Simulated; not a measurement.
Input:

Input:
```yaml
crystal:
  periodic: [false, false, false]
  atoms:
    - {symbol: C, position_ang: [0.00819413, 0.01326082, -1.13371283]}
    - {symbol: Cl, position_ang: [-0.00477402, -0.00772595, 0.66051769]}
    - {symbol: H, position_ang: [0.01747178, 1.04777215, -1.46340501]}
    - {symbol: H, position_ang: [0.89974992, -0.50396843, -1.47517859]}
    - {symbol: H, position_ang: [-0.88522815, -0.49202752, -1.48794019]}
basis:
  gaussian:
    orbitals: def2-TZVPD
hamiltonian:
  xc: {name: BHLYP}
output: {forces: true}
```

Question: What final total energy does it print?

Answer: -500.11116 Eh (BHLYP/def2-TZVPD). The basis has 110 functions.
